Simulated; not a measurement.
Input for the program: R-B3LYP/def2-TZVPPD on CH2O (SMILES C=O) with ghost functions, monomers drawn apart or pushed together. Files ending in .json are basis or fitting sets from the Basis Set Exchange.

Input:
```yaml
crystal:
  periodic: [false, false, false]
  atoms:
    - {symbol: C, position_ang: [0.17191962, 0.23390376, -0.28015803]}
    - {symbol: O, position_ang: [-0.81601692, -0.03472223, 0.34573301]}
    - {symbol: H, position_ang: [1.15052900, 0.38757413, 0.21128807]}
    - {symbol: H, position_ang: [0.15313179, 0.34125618, -1.38118745]}
basis:
  gaussian:
    orbitals: def2-TZVPPD.json
    ghost_atoms:
      - {symbol: C, position_ang: [-1.31999989, -0.75020024, 6.35691086]}
      - {symbol: Si, position_ang: [0.46973312, -0.28251824, 6.06928553]}
      - {symbol: H, position_ang: [-1.39362473, -1.73182182, 6.82885589]}
      - {symbol: H, position_ang: [-1.85476788, -0.78039404, 5.40773716]}
      - {symbol: H, position_ang: [-1.81052615, -0.02535285, 7.00935867]}
      - {symbol: H, position_ang: [1.20773559, -0.23739500, 7.35824800]}
      - {symbol: H, position_ang: [0.59060524, 1.05531860, 5.43973044]}
      - {symbol: H, position_ang: [1.15781032, -1.26641637, 5.19753274]}
hamiltonian:
  xc: {name: B3LYP}
scf: {lower_state_search: off}
```

The log:

```
Functional definition: B3LYP
[...]
these checks for a lower state are left out or cut short: stability, starts, cluster_reference, orbital_swaps, neighbouring_geometries, increment
integrals: 0.20 GiB planned
1246 factors; their error is unknown
mean field: 1.59 GiB planned
mean field evaluation 1: about -3113.8335 eV, gradient 4.4e1 eV
mean field evaluation 2: about -3105.2059 eV, gradient 8.1e1 eV
mean field evaluation 4: about -3117.2111 eV, gradient 2.9e0 eV
mean field evaluation 8: about -3117.2260 eV, gradient 6.0e-2 eV
mean field -3117.22605101 eV, -114.5559444429 hartree, gradient 5.9e-6 eV, S^2 0.000000; 0 other end points of the search recorded, 0 dependent functions left out
reference -3117.22626503 eV, -114.5559523081 hartree; 8, 8 occupied and 290, 290 virtual orbitals, 1246 factors
Total energy: -3117.22626503 eV, -114.5559523081 hartree
Checks for a lower state left out: stability, starts, cluster_reference, orbital_swaps, neighbouring_geometries, increment
```

The calculation finished and met its thresholds.

Cost: roughly 2.7 core-seconds.
